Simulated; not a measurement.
Program: an electronic-structure code.

The input (input.yaml):

```yaml
crystal:
  periodic: [false, false, false]
  atoms:
    - { symbol: "N", position_ang: [-0.723777, 0.568714, -1.14143] }
    - { symbol: Si, position_ang: [0.448624, 0.1024, 0.028169] }
    - { symbol: S, position_ang: [-0.393617, -1.223885, 1.520462] }
    - { symbol: H, position_ang: [-1.045742, -0.104513, -1.827812] }
    - { symbol: H, position_ang: [-1.468442, 1.206416, -0.882881] }
    - { symbol: H, position_ang: [0.959573, 1.333223, 0.699864] }
    - { symbol: H, position_ang: [1.562502, -0.594507, -0.679411] }
    - { symbol: H, position_ang: [0.752879, -1.344948, 2.227138] }
basis:
  gaussian: { orbitals: def2-SVP }
hamiltonian:
  xc: pbe0
neb:
  order_check: false
  images: 7
  f_tol: 0.2
  max_iterations: 8
  final_atoms:
    - { symbol: "N", position: [-0.7184557, 0.49637798, -1.1484905] }
    - { symbol: Si, position: [0.43009245, 0.18638875, 0.0928365] }
    - { symbol: S, position: [-0.36565897, -1.05787916, 1.67873915] }
    - { symbol: H, position: [-1.21044098, -0.25949148, -1.61127573] }
    - { symbol: H, position: [-1.28257483, 1.33687666, -1.1093328] }
    - { symbol: H, position: [0.83154042, 1.5289408, 0.60339442] }
    - { symbol: H, position: [1.62413372, -0.54549913, -0.4245188] }
    - { symbol: H, position: [0.78336388, -1.74281441, 1.86274677] }
  initial_path: idpp
```

Run as:

```bash
$ dft run input.yaml --threads 1 --pin off --max-ram 2048MiB --backend cpu --events-out ev --progress --plain --runs-dir out
```

Question: Does this input run?

Answer: The program refused the input.

```
Error: 8 input errors — fix all and re-run
  1. invalid value for `neb.final_atoms`: atom 0 takes position alone, and under basis.gaussian position_ang alone
  2. invalid value for `neb.final_atoms`: atom 1 takes position alone, and under basis.gaussian position_ang alone
  3. invalid value for `neb.final_atoms`: atom 2 takes position alone, and under basis.gaussian position_ang alone
  4. invalid value for `neb.final_atoms`: atom 3 takes position alone, and under basis.gaussian position_ang alone
  5. invalid value for `neb.final_atoms`: atom 4 takes position alone, and under basis.gaussian position_ang alone
  6. invalid value for `neb.final_atoms`: atom 5 takes position alone, and under basis.gaussian position_ang alone
  7. invalid value for `neb.final_atoms`: atom 6 takes position alone, and under basis.gaussian position_ang alone
  8. invalid value for `neb.final_atoms`: atom 7 takes position alone, and under basis.gaussian position_ang alone
```

The PBE0/def2-SVP path search behind this (8 atoms in its input) lasted 0.02 s of wall time on one thread of Arm Neoverse V2. The host was shared, so the time is rough. The program was a development build.
